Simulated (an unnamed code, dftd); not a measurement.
Reaction: Si2H6 (silylsilane, SMILES [SiH3][SiH3]) → Si2H6+ (parent SMILES [SiH3][SiH3], doublet) + e-
Each species at its own B3LYP-D3(BJ)/def2-TZVP minimum (unnamed code).

Property: adiabatic ionisation energy (0 K, harmonic B3LYP-D3(BJ) zero-point energies), in eV. UHF or UKS for unpaired electrons; spin-orbit terms are left out. Correlated methods leave the cores frozen. Rows without X2C or -DK are non-relativistic. CBS(X,Y): correlation extrapolated as X^-3, Hartree-Fock from the larger set. A bracket is a step between two methods taken in the basis named. Functionals run without relativity, which enters their misses. '+ core + X2C': CCSD(T) terms for core correlation (cc-pwCVTZ, 1s frozen past Ne) and scalar relativity (cc-pVTZ-DK).

Measured: 9.74 eV (CCCBDB table in ASE).

```tsv
level	program	adiabatic ionisation energy (eV)	error against that value
PBE/def2-TZVPD	unnamed code	9.44	-0.30
B3LYP-D4/def2-TZVPD	unnamed code + dftd4	9.54	-0.20
PBE0-D3(BJ)/def2-TZVPD	unnamed code + dftd3	9.49	-0.25
r2SCANh/def2-TZVPD	unnamed code	9.47	-0.27
MP2/CBS(cc-pV(T+d)Z,cc-pV(Q+d)Z)	unnamed code	9.60	-0.14
CCSD/cc-pV(D+d)Z	unnamed code	9.37	-0.37
CCSD(T)/cc-pV(D+d)Z	unnamed code	9.41	-0.33
CCSDT(Q)/cc-pV(D+d)Z	unnamed code	9.41	-0.33
CCSD(T)/CBS(cc-pV(T+d)Z,cc-pV(Q+d)Z) + [CCSDT(Q) - CCSD(T)]/cc-pV(D+d)Z + core + X2C	unnamed code	9.68	-0.06
```
